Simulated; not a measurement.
Job for the program: R-CCSD(T)/aug-cc-pVDZ on hydrogen isocyanide (SMILES [C-]#[NH+]).

Input:
```yaml
crystal:
  periodic: [false, false, false]
  atoms:
    - {symbol: C, position_ang: [-0.21658715, 0.39363787, -1.13054421]}
    - {symbol: N, position_ang: [-0.11584127, 0.33019047, 0.02627859]}
    - {symbol: H, position_ang: [-0.02787827, 0.27470161, 1.03611601]}
basis:
  gaussian:
    orbitals: aug-cc-pVDZ
magnetization: {spin_polarized: false}
correlation: {method: ccsd_t, electrons: outside_noble_gas}
scf: {lower_state_search: off}
```

Program output:

```
Functional definition: HF
[...]
these checks for a lower state are left out or cut short: stability, starts, cluster_reference, orbital_swaps, neighbouring_geometries, increment
integrals: 0.02 GiB planned
555 factors; integrals over basis functions are off by at most 9.4e-4 eV
mean field: 0.07 GiB planned
mean field evaluation 1: about -2525.9751 eV, gradient 2.3e1 eV
mean field evaluation 2: about -2525.9767 eV, gradient 2.3e1 eV
mean field evaluation 4: about -2527.1250 eV, gradient 3.2e0 eV
mean field evaluation 8: about -2527.1524 eV, gradient 8.2e-5 eV
mean field -2527.15243567 eV, -92.8711390456 hartree, gradient 1.7e-6 eV, S^2 0.000000; 0 other end points of the search recorded, 0 dependent functions left out
2 core orbitals not correlated
reference -2527.15243567 eV, -92.8711390456 hartree; 5, 5 occupied and 48, 48 virtual orbitals, 555 factors
second order -7.67721021 eV of doubles, -0.00000000 eV of singles
coupled cluster: 0.10 GiB planned
cycle   1  -7.71890212 eV  change   -4.2e-2 eV  update   7.8e-2
cycle   2  -7.97181649 eV  change   -2.5e-1 eV  update   2.5e-2
cycle   3  -8.04694671 eV  change   -7.5e-2 eV  update   1.3e-2
cycle   4  -8.04275003 eV  change    4.2e-3 eV  update   3.0e-3
cycle   5  -8.04431371 eV  change   -1.6e-3 eV  update   1.1e-3
cycle   6  -8.04427269 eV  change    4.1e-5 eV  update   3.2e-4
cycle   7  -8.04416047 eV  change    1.1e-4 eV  update   8.7e-5
cycle   8  -8.04415282 eV  change    7.6e-6 eV  update   3.9e-5
cycle   9  -8.04413548 eV  change    1.7e-5 eV  update   9.8e-6
cycle  10  -8.04413066 eV  change    4.8e-6 eV  update   3.2e-6
perturbative correction -0.35259396 eV, -0.0129575892 hartree
Total energy: -2535.54916030 eV, -93.1797129841 hartree
Checks for a lower state left out: stability, starts, cluster_reference, orbital_swaps, neighbouring_geometries, increment
```

Self-consistency was reached.

Cost: around 0.6 core-seconds (rough).
